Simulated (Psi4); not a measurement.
**HNO3 (peroxynitrous acid) at DSD-PBEP86/6-311+G(d,p) (density fitting for correlation)**

Aim: the vertical ionisation energy of HNO3 (peroxynitrous acid) at DSD-PBEP86/6-311+G** (density fitting for correlation), from 2 runs. 

The results are computed with Psi4 1.11.

2 further runs of the same task are left out: 2 that didn't finish.

## (1) The molecule

HNO3: 5 atoms, total charge 0, spin state singlet. As SMILES, `O=NOO`. The coordinates come from a PBE0-D4/def2-TZVP relaxation. This is one conformer, not always the lowest.

Bond lengths: O1–N2 1.180 Å, N2–O3 1.353 Å, O3–O4 1.401 Å, O4–H5 0.984 Å. Angles: O1–N2–O3 114.6°, N2–O3–O4 114.1°, O3–O4–H5 101.0°.

## (2) The energy at DSD-PBEP86/6-311+G(d,p) (density fitting for correlation)

The input, input.dat:

```
memory 2200 mb

molecule {
  O      0.136350    -0.835310     0.979060
  N     -0.871770    -0.628300     0.400790
  O     -0.775090     0.288530    -0.589000
  O      0.508600     0.826880    -0.747550
  H      1.001920     0.348200    -0.043280
  symmetry c1
}

set {
  basis                6-311+G**
  reference            rks
  puream               true
  e_convergence        1e-09
  d_convergence        1e-08
  scf_type             pk
  dft_radial_points    99
  dft_spherical_points 590
  num_frozen_docc      4
}

energy_value, wavefunction = energy("dsd-pbep86", return_wfn=True)
```

Command:

```
$ psi4 -i input.dat -o output.dat -n 1
```

output.dat:

```text
[...]
  Running in c1 symmetry.
[...]
  Nuclear repulsion =  124.505206358298807
[...]
  Multiplicity = 1
[...]
  Nalpha       = 16
  Nbeta        = 16
[...]
    Number of basis functions: 94
[...]
   @RKS iter   1:  -279.92314820419841   -5.37954e-01   5.39426e-03 ADIIS/DIIS
[...]
   @RKS iter  13:  -280.02090307540709   -1.56319e-11   8.96395e-09 DIIS
[...]
    Orbital Energies [Eh]
    ---------------------
    Doubly Occupied:
       1A    -20.226564     2A    -20.184428     3A    -20.169553
       4A    -15.374670     5A     -1.553187     6A     -1.413917
       7A     -1.206027     8A     -0.885685     9A     -0.781145
      10A     -0.704636    11A     -0.695549    12A     -0.581063
      13A     -0.572996    14A     -0.571351    15A     -0.451298
      16A     -0.441742
[...]
  @RKS Final Energy:  -280.02090307540709
   => Energetics <=
    Nuclear Repulsion Energy =            124.5052063582988069
    One-Electron Energy =                -630.7373336566765829
    Two-Electron Energy =                 235.5649732884948264
    DFT Exchange-Correlation Energy =      -9.3537490655241395
    Empirical Dispersion Energy =           0.0000000000000000
    VV10 Nonlocal Energy =                  0.0000000000000000
    Total Energy =                       -280.0209030754071478
[...]
 Multipole Moments:
 ------------------------------------------------------------------------------------
     Multipole            Electronic (a.u.)      Nuclear  (a.u.)        Total (a.u.)
 ------------------------------------------------------------------------------------
 L = 1.  Multiply by 2.5417464519 to convert [e a0] to [Debye]
 Dipole X            :         -0.8464926            1.1412181            0.2947255
 Dipole Y            :         -0.5479181            0.3893579           -0.1585602
 Dipole Z            :          0.3197938           -0.0412057            0.2785881
 Magnitude           :                                                    0.4354489
[...]
```

Run time: 7.8 s. Hardware: 1 thread of Intel Xeon 6975P-C (Granite Rapids), shared host; peak memory 1 GiB.

## (3) The doublet cation, same level

The input, run.py:

```python
import psi4

psi4.set_memory('2200 MB')
psi4.set_num_threads(1)
psi4.core.set_output_file('run.log', False)

geom = psi4.geometry("""
1 2
O      0.136350    -0.835310     0.979060
N     -0.871770    -0.628300     0.400790
O     -0.775090     0.288530    -0.589000
O      0.508600     0.826880    -0.747550
H      1.001920     0.348200    -0.043280
symmetry c1
""")

psi4.set_options({
    'reference': 'uks',
    'puream': True,
    'e_convergence': 1e-09,
    'd_convergence': 1e-08,
    'scf_type': 'pk',
    'dft_radial_points': 99,
    'dft_spherical_points': 590,
    'num_frozen_docc': 4,
    'maxiter': 100,
})

e, wfn = psi4.energy('dsd-pbep86/6-311+G**', return_wfn=True)
print('E =', round(e, 9))
```

Command:

```
$ python run.py
```

run.log:

```text
[...]
  Running in c1 symmetry.
[...]
  Nuclear repulsion =  124.505206358298807
[...]
  Multiplicity = 2
[...]
  Nalpha       = 16
  Nbeta        = 15
[...]
    Number of basis functions: 94
[...]
   @UKS iter   1:  -279.39125240550294   -6.05866e-03   6.66142e-03 ADIIS/DIIS
[...]
   @UKS iter  24:  -279.57811969512505   -2.16005e-12   5.30045e-09 DIIS
[...]
   @S^2 Observed:                7.841800999E-01
[...]
    Orbital Energies [Eh]
    ---------------------
    Alpha Occupied:
       1A    -20.624735     2A    -20.573226     3A    -20.464192
       4A    -15.738297     5A     -1.931465     6A     -1.756597
       7A     -1.521568     8A     -1.235430     9A     -1.149920
      10A     -1.076171    11A     -1.045355    12A     -0.907394
      13A     -0.897077    14A     -0.885906    15A     -0.837886
      16A     -0.735682
    Alpha Virtual:
      17A     -0.348775    18A     -0.175895    19A     -0.120627
      20A     -0.077748    21A     -0.058056    22A     -0.053913
      23A     -0.033922    24A     -0.013897    25A      0.031167
[...]
  @UKS Final Energy:  -279.57811969512505
   => Energetics <=
    Nuclear Repulsion Energy =            124.5052063582988069
    One-Electron Energy =                -620.0713284523820903
    Two-Electron Energy =                 225.2168677757912860
    DFT Exchange-Correlation Energy =      -9.2288653768330242
    Empirical Dispersion Energy =           0.0000000000000000
    VV10 Nonlocal Energy =                  0.0000000000000000
    Total Energy =                       -279.5781196951250536
[...]
 Multipole Moments:
 ------------------------------------------------------------------------------------
     Multipole            Electronic (a.u.)      Nuclear  (a.u.)        Total (a.u.)
 ------------------------------------------------------------------------------------
 L = 1.  Multiply by 2.5417464519 to convert [e a0] to [Debye]
 Dipole X            :         -0.8630995            1.1412181            0.2781186
 Dipole Y            :         -1.0030171            0.3893579           -0.6136592
 Dipole Z            :          0.8219214           -0.0412057            0.7807157
 Magnitude           :                                                    1.0312345
[...]
```

Standard output:

```text
E = -279.988227167
```

It took 18 s on 1 thread of Intel Xeon 6975P-C (Granite Rapids), shared host; peak memory 1 GiB.

## (4) Summary of results

At DSD-PBEP86/6-311+G** (density fitting for correlation), 4 core orbitals frozen:

| quantity | value |
| --- | --- |
| singlet HNO3: total energy | -280.44212 Eh |
| singlet HNO3: HOMO energy (SCF part's orbitals) | -12.02 eV |
| singlet HNO3: LUMO energy (SCF part's orbitals) | -0.15 eV |
| singlet HNO3: HOMO–LUMO gap (SCF part's orbitals) | 11.87 eV |
| doublet cation: total energy | -279.98823 Eh |
| doublet cation: HOMO energy (SCF part's orbitals) (highest over α and β) | -20.02 eV |
| doublet cation: LUMO energy (SCF part's orbitals) (lowest over α and β) | -11.76 eV |
| doublet cation: ⟨S²⟩ | 0.784 |
| vertical ionisation energy (to the doublet cation) | 12.351 eV |

**Reading.** Removing an electron at fixed nuclei costs 12.35 eV (285 kcal/mol). The negative HOMO energy of the first species, 12.02 eV, lies 0.33 eV below that difference.
